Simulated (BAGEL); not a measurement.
# F2 (SMILES FF): levels of theory compared

Aim: a comparison of 4 runs (B3LYP/6-31G*, B3LYP/cc-pVTZ, PBE0/cc-pVTZ, RI-MP2/cc-pVTZ) of F2. 

The results are computed with BAGEL 1.2.2.

9 further runs of the same task are left out: 9 set aside as unsound or not needed.

**1. The molecule**

F2: 2 atoms, total charge 0, spin state singlet. SMILES: `FF`. The coordinates come from a PBE0-D4/def2-TZVP relaxation.

Bond lengths: F1–F2 1.376 Å.

**2. A single-point energy at B3LYP/6-31G(d) (density fitting with qzvpp-jkfit, spherical functions) (run 1)**

job.json reads:

```json
{ "bagel" : [

{
  "title" : "molecule",
  "basis" : "6-31gs.json",
  "df_basis" : "qzvpp-jkfit",
  "angstrom" : "true",
  "geometry" : [
    { "atom" : "F", "xyz" : [   -0.583900,    0.212400,   -0.295000 ] },
    { "atom" : "F", "xyz" : [    0.583900,   -0.212400,    0.295000 ] }
  ]
},
{ "title" : "ks", "xc_func" : "b3lyp" },
{ "title" : "print", "file" : "orbitals.molden", "orbitals" : "true" }

]}
```

The basis set 6-31G* is read from a file made from the Basis Set Exchange's data (not shown).

On the command line:

```bash
$ BAGEL_NUM_THREADS=1 BAGEL job.json > job.out
```

The log of the run:

```text
* using 1 threads per process

  ===============================================================
  ===============================================================

  *** Geometry ***

  { "atom" : "F", "xyz" : [     -1.103411,      0.401378,     -0.557469 ] },
  { "atom" : "F", "xyz" : [      1.103411,     -0.401378,      0.557469 ] },

  Number of auxiliary basis functions:      154

  Since a DF basis is specified, we compute 2- and 3-index integrals:
    o Being stored without compression. Storage requirement is 0.001 GB

  Number of basis functions:       28
  Number of electrons      :       18

    * METHOD: MOLECULE                             0.02

  *** Kohn-Sham DFT ***

    * Removing 1342 points whose weight is below 1.00e-10
    * Grid points: 28470

  === Nuclear Repulsion ===
    31.1594507482

       - DIIS with orbital gradients will be used.

  === KS iteration (b3lyp / 6-31gs.json) ===
      0       -190.11622685          0.24022851           0.03
      1       -193.16250028          0.28844790           0.02
      2       -196.93479532          0.16354441           0.02
      3       -199.49080478          0.00818609           0.02
      4       -199.49466027          0.00127013           0.02
      5       -199.49478612          0.00023997           0.02
      6       -199.49478836          0.00003218           0.02
      7       -199.49478844          0.00000045           0.02
      8       -199.49478844          0.00000001           0.02
    * SCF iteration converged.

    * Permanent dipole moment:
           (    0.000000,    -0.000000,     0.000000) a.u.

    * METHOD: KS                                   0.23

    * METHOD: PRINT                                0.00

  ===============================================================
```

Run time: 0.38 s. Hardware: 1 thread of Arm Neoverse V2, shared host.

**3. A single-point energy at B3LYP/cc-pVTZ (density fitting with qzvpp-jkfit) (run 2)**

input.json reads:

```json
{ "bagel": [

{
  "title": "molecule",
  "basis": "cc-pvtz.json",
  "df_basis": "qzvpp-jkfit",
  "angstrom": true,
  "geometry": [
    { "atom": "F", "xyz": [   -0.583900,    0.212400,   -0.295000 ] },
    { "atom": "F", "xyz": [    0.583900,   -0.212400,    0.295000 ] }
  ]
},
{
  "title": "ks",
  "xc_func": "b3lyp"
},
{
  "title": "print",
  "file": "orbitals.molden",
  "orbitals": true
}

]}
```

The basis set cc-pVTZ is read from a file made from the Basis Set Exchange's data (not shown).

On the command line:

```bash
$ BAGEL_NUM_THREADS=1 BAGEL input.json > input.out
```

The log of the run:

```text
* using 1 threads per process

  ===============================================================
  ===============================================================

  *** Geometry ***

  { "atom" : "F", "xyz" : [     -1.103411,      0.401378,     -0.557469 ] },
  { "atom" : "F", "xyz" : [      1.103411,     -0.401378,      0.557469 ] },

  Number of auxiliary basis functions:      154

  Since a DF basis is specified, we compute 2- and 3-index integrals:
    o Being stored without compression. Storage requirement is 0.004 GB

  Number of basis functions:       60
  Number of electrons      :       18

    * METHOD: MOLECULE                             0.02

  *** Kohn-Sham DFT ***

    * Removing 1342 points whose weight is below 1.00e-10
    * Grid points: 28470

  === Nuclear Repulsion ===
    31.1594507482

       - DIIS with orbital gradients will be used.

  === KS iteration (b3lyp / cc-pvtz.json) ===
      0       -176.85493040          0.18854353           0.04
      1       -184.94509668          0.20643013           0.04
      2       -193.47600057          0.13265691           0.04
      3       -199.56729273          0.01075411           0.04
      4       -199.58280325          0.00312811           0.04
      5       -199.58604180          0.00081708           0.04
      6       -199.58607286          0.00020764           0.04
      7       -199.58608175          0.00000900           0.04
      8       -199.58608177          0.00000034           0.04
      9       -199.58608177          0.00000001           0.04
     10       -199.58608177          0.00000001           0.04
    * SCF iteration converged.

    * Permanent dipole moment:
           (   -0.000000,     0.000000,    -0.000000) a.u.

    * METHOD: KS                                   0.48

    * METHOD: PRINT                                0.01

  ===============================================================
```

Wall time 0.64 s (1 thread of Arm Neoverse V2, shared host); peak memory 0.11 GiB.

**4. A single-point energy at PBE0/cc-pVTZ (density fitting with qzvpp-jkfit) (run 3)**

calc.json reads:

```json
{ "bagel" : [

{
  "title" : "molecule",
  "basis" : "cc-pvtz.json",
  "df_basis" : "qzvpp-jkfit",
  "angstrom" : true,
  "geometry" : [
    { "atom" : "F", "xyz" : [      -0.583900,       0.212400,      -0.295000 ] },
    { "atom" : "F", "xyz" : [       0.583900,      -0.212400,       0.295000 ] }
  ]
},

{ "title" : "ks", "xc_func" : "pbe0" },

{ "title" : "print", "file" : "orbitals.molden", "orbitals" : true }

]}
```

The basis set cc-pVTZ is read from a file made from the Basis Set Exchange's data (not shown).

On the command line:

```bash
$ BAGEL_NUM_THREADS=1 BAGEL calc.json > calc.out
```

The log of the run:

```text
* using 1 threads per process

  ===============================================================
  ===============================================================

  *** Geometry ***

  { "atom" : "F", "xyz" : [     -1.103411,      0.401378,     -0.557469 ] },
  { "atom" : "F", "xyz" : [      1.103411,     -0.401378,      0.557469 ] },

  Number of auxiliary basis functions:      154

  Since a DF basis is specified, we compute 2- and 3-index integrals:
    o Being stored without compression. Storage requirement is 0.004 GB

  Number of basis functions:       60
  Number of electrons      :       18

    * METHOD: MOLECULE                             0.02

  *** Kohn-Sham DFT ***

    * Removing 1342 points whose weight is below 1.00e-10
    * Grid points: 28470

  === Nuclear Repulsion ===
    31.1594507482

       - DIIS with orbital gradients will be used.

  === KS iteration (pbe0 / cc-pvtz.json) ===
      0       -176.62145090          0.18795921           0.05
      1       -185.53421952          0.20357777           0.04
      2       -193.80032222          0.12875638           0.03
      3       -199.37733741          0.00963962           0.04
      4       -199.39372064          0.00227307           0.04
      5       -199.39538416          0.00062646           0.03
      6       -199.39540719          0.00012481           0.03
      7       -199.39541011          0.00000464           0.03
      8       -199.39541011          0.00000028           0.04
      9       -199.39541011          0.00000001           0.03
     10       -199.39541011          0.00000000           0.03
    * SCF iteration converged.

    * Permanent dipole moment:
           (   -0.000000,     0.000000,    -0.000000) a.u.

    * METHOD: KS                                   0.47

    * METHOD: PRINT                                0.01

  ===============================================================
```

Run time: 0.65 s. Hardware: 1 thread of Arm Neoverse V2, shared host; peak memory 0.11 GiB.

**5. A single-point energy at RI-MP2/cc-pVTZ (density fitting with qzvpp-jkfit) (run 4)**

job.json reads:

```json
{ "bagel": [

{
  "title": "molecule",
  "basis": "cc-pvtz.json",
  "df_basis": "qzvpp-jkfit",
  "angstrom": true,
  "geometry": [
    { "atom": "F", "xyz": [   -0.583900,    0.212400,   -0.295000 ] },
    { "atom": "F", "xyz": [    0.583900,   -0.212400,    0.295000 ] }
  ]
},
{
  "title": "hf"
},
{
  "title": "mp2",
  "ncore": 2
}

]}
```

The basis set cc-pVTZ is read from a file made from the Basis Set Exchange's data (not shown).

On the command line:

```bash
$ BAGEL_NUM_THREADS=1 BAGEL job.json > job.out
```

The log of the run:

```text
* using 1 threads per process

  ===============================================================
  ===============================================================

  *** Geometry ***

  { "atom" : "F", "xyz" : [     -1.103411,      0.401378,     -0.557469 ] },
  { "atom" : "F", "xyz" : [      1.103411,     -0.401378,      0.557469 ] },

  Number of auxiliary basis functions:      154

  Since a DF basis is specified, we compute 2- and 3-index integrals:
    o Being stored without compression. Storage requirement is 0.004 GB

  Number of basis functions:       60
  Number of electrons      :       18

    * METHOD: MOLECULE                             0.02

  *** RHF ***

  === Nuclear Repulsion ===
    31.1594507482

      * DIIS with orbital gradients will be used.

  === RHF iteration (cc-pvtz.json) ===
      0       -198.71368181          0.01428481           0.00
      1       -198.75125073          0.00372989           0.00
      2       -198.75575719          0.00092287           0.00
      3       -198.75595651          0.00016884           0.00
      4       -198.75596375          0.00001870           0.00
      5       -198.75596384          0.00000421           0.00
      6       -198.75596385          0.00000034           0.00
      7       -198.75596385          0.00000004           0.00
      8       -198.75596385          0.00000001           0.00
    * SCF iteration converged.

    * Permanent dipole moment:
           (    0.000000,    -0.000000,     0.000000) a.u.

    * METHOD: HF                                   0.05

  *** RHF ***

  === Nuclear Repulsion ===
    31.1594507482

      * DIIS with orbital gradients will be used.

  === RHF iteration (cc-pvtz.json) ===
      0       -198.75596385          0.00000000           0.00
    * SCF iteration converged.

    * Permanent dipole moment:
           (    0.000000,    -0.000000,     0.000000) a.u.

  === DF-MP2 calculation ===

    * freezing 2 orbitals
    * 3-index integral transformation done
    * assembly done

      MP2 correlation energy:   -0.5184587114      0.00

      MP2 total energy:       -199.2744225591

    * METHOD: MP2                                  0.01

  ===============================================================
```

Wall time 0.22 s (1 thread of Arm Neoverse V2, shared host).

**6. The series**

| run | level | frozen core orbitals | energy (Eh) | dipole moment (D) | HOMO energy (eV) | LUMO energy (eV) | wall time |
| --- | --- | --- | --- | --- | --- | --- | --- |
| 1 | B3LYP/6-31G* (density fitting with qzvpp-jkfit, spherical functions) | – | -199.494788 | 0.00 | -10.55 | -2.94 | 0.38 s |
| 2 | B3LYP/cc-pVTZ (density fitting with qzvpp-jkfit) | – | -199.586082 | 0.00 | -11.12 | -3.53 | 0.64 s |
| 3 | PBE0/cc-pVTZ (density fitting with qzvpp-jkfit) | – | -199.395410 | 0.00 | -11.46 | -3.04 | 0.65 s |
| 4 | RI-MP2/cc-pVTZ (density fitting with qzvpp-jkfit) | 2 | -199.274423 | – | – | – | 0.22 s |

**7. Outcome**

```
                                          quantity          value
                               run 4: total energy  -199.27442 Eh
run 4: correlation energy (2 core orbitals frozen)     -518.5 mEh
```

What this shows: Over runs 1, 2, 3 the HOMO–LUMO gap runs from 7.59 eV (B3LYP/cc-pVTZ) to 8.42 eV (PBE0/cc-pVTZ). Totals of different functionals can't be ranked against each other. All runs together took 1.9 s, the longest 0.65 s.
